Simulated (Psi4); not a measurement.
**MgNH2Cl (SMILES [NH2][Mg][Cl]) at PBE0/6-311+G(d,p) (sweep point 8)**

Aim: the vertical ionisation energy of MgNH2Cl at PBE0/6-311+G** (sweep point 8), from 2 runs. 

Program for the calculation: Psi4 1.11.

4 further runs of the same task are left out: 4 set aside as unsound or not needed.

**1. The molecule**

MgNH2Cl has 5 atoms, charge 0, and is taken as a singlet. SMILES: `[NH2][Mg][Cl]`. The coordinates come from a PBE0-D4/def2-TZVP relaxation.

Bond lengths: N1–Mg2 1.874 Å, Mg2–Cl3 2.184 Å, N1–H4 1.009 Å, N1–H5 1.009 Å. Angles: N1–Mg2–Cl3 180.0°, Mg2–N1–H4 126.3°, Mg2–N1–H5 126.3°, H4–N1–H5 107.3°.

**2. The energy at PBE0/6-311+G(d,p) (sweep point 8)**

The input, calc.inp:

```
memory 1.6 GB

molecule geom {
  0 1
  N     -1.16728383     1.02914485    -0.84017224
  Mg     1.18013396    -1.06164814     0.78990552
  Cl     3.91607945    -3.49750511     2.68964719
  H     -1.48853727     2.87068296    -0.46884105
  H     -2.34609498     0.52024160    -2.24877409
  units au
  symmetry c1
}

set basis 6-311+G**
set puream true
set scf_type pk
set dft_radial_points 250
set dft_spherical_points 1202

result = energy('pbe0')
```

Launch:

```sh
psi4 calc.inp calc.out -n 1
```

calc.out:

```text
Psi4 1.11 release

   => Loading Basis Set <=

    Name: 6-311+G**
    Role: ORBITAL
    Keyword: BASIS

         ---------------------------------------------------------
                                   SCF
                              RKS Reference
                        1 Threads,   1525 MiB Core
         ---------------------------------------------------------

  ==> Geometry <==

    Molecular point group: c1
    Full point group: C1

    Geometry (in Bohr), charge = 0, multiplicity = 1:

       Center              X                  Y                   Z               Mass
    ------------   -----------------  -----------------  -----------------  -----------------
         N           -3.101805664674     2.762294477048    -2.153930790887    14.003074004430
         MG          -0.754387874674     0.671501487048    -0.523853030887    23.985041697000
         CL           1.981557615326    -1.764355482952     1.375888639113    34.968852682000
         H           -3.423059104674     4.603832587048    -1.782599600887     1.007825032230
         H           -4.280616814674     2.253391227048    -3.562532640887     1.007825032230

  Running in c1 symmetry.

  Rotational constants: A =     12.67104  B =      0.08385  C =      0.08330 [cm^-1]
  Rotational constants: A = 379868.27442  B =   2513.75438  C =   2497.22916 [MHz]
  Nuclear repulsion =  105.039113356277397

  Charge       = 0
  Multiplicity = 1
  Electrons    = 38
  Nalpha       = 19
  Nbeta        = 19

  ==> Algorithm <==

  SCF Algorithm Type is PK.
  DIIS enabled.
  MOM disabled.
  Fractional occupation disabled.
  Guess Type is SAD.
  Energy threshold   = 1.00e-06
  Density threshold  = 1.00e-06
  Integral threshold = 1.00e-12

  ==> Primary Basis <==

  Basis Set: 6-311+G**
    Blend: 6-311+G**
    Number of shells: 46
    Number of basis functions: 94
    Number of Cartesian functions: 97
    Spherical Harmonics?: true
    Max angular momentum: 2

  ==> DFT Potential <==

   => LibXC <=

    Version 7.1.2

   => Composite Functional: PBE0 <=

    PBE0 Hyb-GGA Exchange-Correlation Functional

    Deriv               =              1
    GGA                 =           TRUE
    Meta                =          FALSE

    Exchange Hybrid     =           TRUE
    MP2 Hybrid          =          FALSE

   => Exchange Functionals <=

    0.7500   Perdew, Burke & Ernzerhof

   => Exact (HF) Exchange <=

    0.2500               HF

   => Correlation Functionals <=

    1.0000   Perdew, Burke & Ernzerhof

   => LibXC Density Thresholds  <==

    XC_HYB_GGA_XC_PBEH:  1.00E-15

   => Molecular Quadrature <=

    Radial Scheme          =       TREUTLER
    Pruning Scheme         =           NONE
    Nuclear Scheme         =       TREUTLER

    Blocking Scheme        =         OCTREE
    BS radius alpha        =              1
    Pruning alpha          =              1
    Radial Points          =            250
    Spherical Points       =           1202
    Total Points           =        1441951
    Total Blocks           =           9694
    Max Points             =            256
    Max Functions          =             84
    Weights Tolerance      =       1.00E-15

  ==> Integral Setup <==

  Using in-core PK algorithm.
   Calculation information:
      Number of atoms:                   5
      Number of AO shells:              46
      Number of primitives:             82
      Number of atomic orbitals:        97
      Number of basis functions:        94

      Integral cutoff                 1.00e-12
      Number of threads:                 1

  Performing in-core PK
  Using 19940690 doubles for integral storage.
  We computed 457222 shell quartets total.
  Whereas there are 584821 unique shell quartets.

  ==> DiskJK: Disk-Based J/K Matrices <==

    J tasked:                  Yes
    K tasked:                  Yes
    wK tasked:                  No
    Memory [MiB]:              595
    Schwarz Cutoff:          1E-12

  Cached 20.0% of DFT collocation blocks in 0.540 [GiB].

  Minimum eigenvalue in the overlap matrix is 1.1511148104E-03.
  Reciprocal condition number of the overlap matrix is 1.7042569388E-04.
    Using symmetric orthogonalization.

  ==> Pre-Iterations <==

  SCF Guess: Superposition of Atomic Densities via on-the-fly atomic UHF (no occupation information).

   -------------------------
    Irrep   Nso     Nmo
   -------------------------
     A         94      94
   -------------------------
    Total      94      94
   -------------------------

  ==> Iterations <==

                        Total Energy        Delta E     RMS |[F,P]|

   @RKS iter SAD:  -715.25828220527796   -7.15258e+02   0.00000e+00
   @RKS iter   1:  -715.58248438862802   -3.24202e-01   1.13135e-02 ADIIS/DIIS
   @RKS iter   2:  -714.29418772869792    1.28830e+00   1.70183e-02 ADIIS/DIIS
   @RKS iter   3:  -716.00326002081545   -1.70907e+00   2.72745e-03 ADIIS/DIIS
   @RKS iter   4:  -716.03244098608502   -2.91810e-02   1.11645e-03 ADIIS/DIIS
   @RKS iter   5:  -716.03681079911951   -4.36981e-03   2.36627e-04 ADIIS/DIIS
   @RKS iter   6:  -716.03699436850832   -1.83569e-04   5.84438e-05 DIIS
   @RKS iter   7:  -716.03700735187192   -1.29834e-05   7.49999e-06 DIIS
   @RKS iter   8:  -716.03700758377806   -2.31906e-07   2.40239e-06 DIIS
   @RKS iter   9:  -716.03700760677464   -2.29966e-08   6.33677e-07 DIIS
  Energy and wave function converged.

  ==> Post-Iterations <==

   Electrons on quadrature grid:
      Ntotal   =   37.9999999564 ; deviation = -4.358e-08

    Orbital Energies [Eh]
    ---------------------

    Doubly Occupied:

       1A   -101.685390     2A    -46.936771     3A    -14.328615
       4A     -9.495694     5A     -7.228015     6A     -7.225256
       7A     -7.225164     8A     -3.171247     9A     -1.898161
      10A     -1.896735    11A     -1.891359    12A     -0.820566
      13A     -0.796192    14A     -0.463265    15A     -0.381445
      16A     -0.350959    17A     -0.319116    18A     -0.318675
      19A     -0.246549

    Virtual:

      20A     -0.050031    21A     -0.005958    22A      0.004669
      23A      0.009989    24A      0.032101    25A      0.034454
      26A      0.041433    27A      0.075002    28A      0.094522
      29A      0.101612    30A      0.109724    31A      0.132031
      32A      0.132531    33A      0.151349    34A      0.165777
      35A      0.167253    36A      0.187429    37A      0.188022
      38A      0.215139    39A      0.227937    40A      0.256965
      41A      0.287640    42A      0.313520    43A      0.351277
      44A      0.352117    45A      0.412951    46A      0.442722
      47A      0.510928    48A      0.511430    49A      0.570168
      50A      0.597091    51A      0.632739    52A      0.638395
      53A      0.657929    54A      0.718610    55A      0.826299
      56A      0.859620    57A      0.889238    58A      0.916027
      59A      0.916586    60A      1.005803    61A      1.014765
      62A      1.058349    63A      1.212661    64A      1.243114
      65A      1.314285    66A      1.566094    67A      1.692943
      68A      1.789889    69A      1.980123    70A      2.095643
      71A      2.314781    72A      2.314961    73A      2.361655
      74A      2.423418    75A      2.441128    76A      2.514939
      77A      2.664955    78A      2.737311    79A      2.961385
      80A      3.115272    81A      3.543277    82A      3.914308
      83A      4.320438    84A      4.763208    85A      5.813325
      86A      5.824886    87A      6.146257    88A      9.818853
      89A     25.925145    90A     25.927734    91A     26.447943
      92A     35.738578    93A    103.436067    94A    216.018310

    Final Occupation by Irrep:
              A
    DOCC [    19 ]
    NA   [    19 ]
    NB   [    19 ]

  @RKS Final Energy:  -716.03700760677464

   => Energetics <=

    Nuclear Repulsion Energy =            105.0391133562773973
    One-Electron Energy =               -1200.8460736607398758
    Two-Electron Energy =                 419.2095476272633618
    DFT Exchange-Correlation Energy =     -39.4395949295753496
    Empirical Dispersion Energy =           0.0000000000000000
    VV10 Nonlocal Energy =                  0.0000000000000000
    Total Energy =                       -716.0370076067745231

Computation Completed

Properties will be evaluated at   0.000000,   0.000000,   0.000000 [a0]

Properties computed using the SCF density matrix

 Multipole Moments:

 ------------------------------------------------------------------------------------
     Multipole            Electronic (a.u.)      Nuclear  (a.u.)        Total (a.u.)
 ------------------------------------------------------------------------------------

 L = 1.  Multiply by 2.5417464519 to convert [e a0] to [Debye]
 Dipole X            :          4.1762086           -4.7824906           -0.6062820
 Dipole Y            :         -3.7185173            4.2572598            0.5387425
 Dipole Z            :          2.8987618           -3.3187773           -0.4200154
 Magnitude           :                                                    0.9133643

 ------------------------------------------------------------------------------------

	total time  =         28 seconds =       0.47 minutes

    Psi4 run time: 0:00:28.41
```

Wall time 29 s (1 thread of AMD EPYC 9R14 (Zen 4), shared host); peak memory 1.1 GiB.

(Part 1 of 2 ends here.)
